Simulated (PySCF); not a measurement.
Rock-salt MgS: correlation energy from several methods in one and the same small orbital space (PySCF; 2 atoms at the zone centre, 8 electrons in 22 orbitals, empty ones MP2 natural orbitals of a TZ basis, lattice constant set to 5.0472 Å). Its volume lies 9 % below that of the crystal's usual cell. It tests the methods against each other and lies far from the crystal's limit.

Full CI gives -2.7146 eV per atom.

### Question
What share of it do MP2, CCSD, CCSD(T), CCSDT, CCSDT(Q) recover?

### Answer
MP2 75.4 %; CCSD 96.9 %; CCSD(T) 99.3 %; CCSDT 99.8 %; CCSDT(Q) 100.0 %.

```
method    E_corr (eV per atom)  share of full CI (%)  error (meV)
--------  --------------------  --------------------  -----------
MP2                    -2.0471                  75.4          668
CCSD                   -2.6291                  96.9           85
CCSD(T)                -2.6959                  99.3           19
CCSDT                  -2.7092                  99.8            5
CCSDT(Q)               -2.7134                 100.0            1
full CI                -2.7146                 100.0            0
```

The Hartree–Fock determinant has a weight of 0.89 in the full CI state.

MP2, (T) and (Q) use filled levels shifted down by the Madelung term, which in so small a cell is a large part of the gap, so these rows hang on it.
